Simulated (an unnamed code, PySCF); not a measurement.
**How the cohesive energy of zinc-blende AlN (metastable phase) moves with the method**

No measured value is used here.

```tsv
level (code)	value (eV/atom)	cell (Å³/atom)
LDA (unnamed code)	6.60	10.24
PBE (PySCF)	[?]	10.69
PBEsol-D3(BJ) (unnamed code)	[?]	10.31
r²SCAN+rVV10 (unnamed code)	5.92	10.39
r²SCAN0 (unnamed code)	5.67	10.27
Hartree–Fock (PySCF)	3.95 ± 0.08	10.36
MP2 (PySCF)	6.20 ± 0.2	10.56
```

**Question.** Some entries are withheld; supply them.

**Answer.** 
- PBE (PySCF), value (eV/atom): 5.73 ± 0.04
- PBEsol-D3(BJ) (unnamed code), value (eV/atom): 6.30

Free atoms are spin-polarised, in the lowest state found; at levels without +SOC their spin–orbit coupling is left out.  A ± on a computed value is a rough bar: the spread of its extrapolation, a floor set from checks against published values, or a statistical error. Each level is taken at its own relaxed cell. Cutoffs and k meshes differ between the levels. The unnamed code's density-functional and Hartree–Fock values are scalar-relativistic unless marked +SOC, with PAW data made under PBE.
